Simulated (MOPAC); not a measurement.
# C2H2NO (SMILES C=N[C]=O): MNDO (COSMO benzene)

What is the energy change on altering one bond length of C2H2NO at MNDO (COSMO benzene)? The job is set up through an ASE script.

The calculation is run with MOPAC 23.2.5.

7 further runs of the same task are left out: 2 that didn't finish, 5 set aside as unsound or not needed.

## Step 1: The molecule

C2H2NO has 6 atoms, charge 0, and is taken as a doublet. As SMILES, `C=N[C]=O`. The coordinates come from a GFN2-xTB relaxation.

Bond lengths: C1–N2 1.319 Å, N2–C3 1.199 Å, C3–O4 1.165 Å, C1–H5 1.075 Å, C1–H6 1.072 Å. Angles: C1–N2–C3 151.0°, N2–C3–O4 169.6°, N2–C1–H5 121.5°, N2–C1–H6 117.0°, H5–C1–H6 121.5°.

## Step 2: A single-point energy at MNDO (COSMO benzene)

The input, mol.xyz:

```xyz
6

C     -0.324930     0.989840     0.115090
N      0.143300    -0.231710     0.279870
C      0.429890    -1.312090    -0.153750
O      0.767450    -2.404910    -0.377310
H     -0.657980     1.339070    -0.845860
H     -0.357730     1.619800     0.981960
```

The input, run.py:

```python
from ase.calculators.mopac import MOPAC
from ase.io import read

molecule = read("mol.xyz")
pm = MOPAC(label="job", method="MNDO", task="1SCF GRADIENTS PRECISE EPS=2.27 RHF AUX(PRECISION=6) THREADS=1 DOUBLET", charge=0)
molecule.calc = pm
epot = molecule.get_potential_energy()
print(f"heat of formation: {epot:.6f} eV")
print("dipole (e A):", molecule.get_dipole_moment().round(4))
print("heat of formation (kcal/mol): %.4f" % (pm.get_final_heat_of_formation() / 0.0433641153))
```

Command:

```bash
$ export ASE_MOPAC_COMMAND="mopac PREFIX.mop > /dev/null 2>&1"
$ python run.py
```

What it wrote:

```text
heat of formation: 0.835655 eV
dipole (e A): [-0.1734  0.4324 -0.0939]
heat of formation (kcal/mol): 19.2707
```

The calculator wrote job.mop:

```
MNDO 1SCF GRADIENTS PRECISE EPS=2.27 RHF AUX(PRECISION=6) THREADS=1 DOUBLET DISP RELSCF=0.0001 
Title: ASE calculation

 C  -0.32493 1 0.98984 1 0.11509 1
 N  0.1433 1 -0.23171 1 0.27987 1
 C  0.42989 1 -1.31209 1 -0.15375 1
 O  0.76745 1 -2.40491 1 -0.37731 1
 H  -0.65798 1 1.33907 1 -0.84586 1
 H  -0.35773 1 1.6198 1 0.98196 1
```

Run time: 0.84 s. Hardware: 1 thread of Arm Neoverse N1, shared host.

## Step 3: The distorted shape at the same level

The input, job.py:

```python
from ase.calculators.mopac import MOPAC
from ase import Atoms

atoms = Atoms(
    ['C', 'N', 'C', 'O', 'H', 'H'],
    positions=[
        [-0.321659, 0.927023, 0.028650],
        [0.146571, -0.294527, 0.193430],
        [0.433161, -1.374907, -0.240190],
        [0.770721, -2.467727, -0.463750],
        [-0.654709, 1.276253, -0.932300],
        [-0.357730, 1.619800, 0.981960],
    ],
)
calc = MOPAC(label="job", method="MNDO", task="1SCF GRADIENTS RHF EPS=2.27 PRECISE AUX(PRECISION=6) THREADS=1 DOUBLET", charge=0)
atoms.calc = calc
epot = atoms.get_potential_energy()
print("energy / eV: %.6f" % epot)
print("forces (eV/A):")
for sym, f in zip(atoms.get_chemical_symbols(), atoms.get_forces()):
    print(f"{sym:2s} {f[0]:10.5f} {f[1]:10.5f} {f[2]:10.5f}")
print("dipole (e A):", atoms.get_dipole_moment().round(4))
print("heat of formation (kcal/mol): %.4f" % (calc.get_final_heat_of_formation() / 0.0433641153))
```

Command:

```bash
$ export ASE_MOPAC_COMMAND="mopac PREFIX.mop > /dev/null 2>&1"
$ python job.py
```

What it wrote:

```text
energy / eV: 0.975300
forces (eV/A):
C    -0.75787    3.38200    1.99431
N     0.26317    0.56174    2.10287
C    -0.39079    0.67923   -0.68287
O     1.01208   -3.27549   -0.66706
H    -0.20799    0.40733   -0.28985
H     0.08139   -1.75479   -2.45740
dipole (e A): [-0.177   0.4432 -0.0922]
heat of formation (kcal/mol): 22.4909
```

The calculator wrote job.mop:

```
MNDO 1SCF GRADIENTS RHF EPS=2.27 PRECISE AUX(PRECISION=6) THREADS=1 DOUBLET DISP RELSCF=0.0001 
Title: ASE calculation

 C  -0.321659 1 0.927023 1 0.02865 1
 N  0.146571 1 -0.294527 1 0.19343 1
 C  0.433161 1 -1.374907 1 -0.24019 1
 O  0.770721 1 -2.467727 1 -0.46375 1
 H  -0.654709 1 1.276253 1 -0.9323 1
 H  -0.35773 1 1.6198 1 0.98196 1
```

It took 0.24 s on 1 thread of Arm Neoverse N1, shared host.

## Step 4: Results

At MNDO (COSMO benzene):

| quantity | value |
| --- | --- |
| first shape: total energy | -29.81235 Eh |
| first shape: dipole moment | 2.28 D |
| first shape: heat of formation at this unrelaxed shape | 19.3 kcal/mol |
| first shape: largest force on an atom | 3.473 eV/Å |
| distorted shape: total energy | -29.80722 Eh |
| distorted shape: dipole moment | 2.33 D |
| distorted shape: heat of formation at this unrelaxed shape | 22.5 kcal/mol |
| distorted shape: largest force on an atom | 3.999 eV/Å |
| energy change with the C1–H6 bond stretched from 1.072 to 1.179 Å | 0.140 eV |

**Reading.** With the C1–H6 bond stretched from 1.072 to 1.179 Å the energy rises by 0.14 eV (3.2 kcal/mol). The first shape isn't relaxed at this level, so the change isn't measured from a minimum. The largest force (first shape) is 3.47 eV/Å: the shape isn't a stationary point for this species at this level.
